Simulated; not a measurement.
Input for the program: R-PBE0/def2-TZVPPD on C2H2 (SMILES C#C). Files ending in .json are basis or fitting sets from the Basis Set Exchange.

Input:
```yaml
crystal:
  periodic: [false, false, false]
  atoms:
    - {symbol: C, position_ang: [0.51859422, 0.27175526, -0.15663105]}
    - {symbol: C, position_ang: [-0.59238015, -0.14862288, -0.00710462]}
    - {symbol: H, position_ang: [1.50477007, 0.64605088, -0.28864041]}
    - {symbol: H, position_ang: [-1.57910562, -0.52088284, 0.12655946]}
basis:
  gaussian:
    orbitals: def2-TZVPPD.json
hamiltonian:
  xc: {name: PBE0}
scf: {lower_state_search: off}
```

Program output:

```
WARN dft: RAYON_NUM_THREADS=1 ignored (pool sized by the plan → 1); use --threads N
Functional definition: PBE0
these checks for a lower state are left out or cut short: stability, starts, cluster_reference, orbital_swaps, neighbouring_geometries, increment
integrals: 0.01 GiB planned
466 factors; their error is unknown
mean field: 0.23 GiB planned
mean field evaluation 1: about -2098.3120 eV, gradient 4.1e1 eV
mean field evaluation 2: about -2098.3888 eV, gradient 3.9e1 eV
mean field evaluation 4: about -2102.2744 eV, gradient 9.2e-2 eV
mean field evaluation 8: about -2102.2748 eV, gradient 1.4e-3 eV
mean field -2102.27477173 eV, -77.2571728880 hartree, gradient 6.2e-6 eV, S^2 0.000000; 0 other end points of the search recorded, 0 dependent functions left out
reference -2102.27479241 eV, -77.2571736481 hartree; 7, 7 occupied and 101, 101 virtual orbitals, 466 factors
Total energy: -2102.27479241 eV, -77.2571736481 hartree
Checks for a lower state left out: stability, starts, cluster_reference, orbital_swaps, neighbouring_geometries, increment
```

Self-consistency was reached.

Cost: about 0.7 core-seconds (a rough figure).
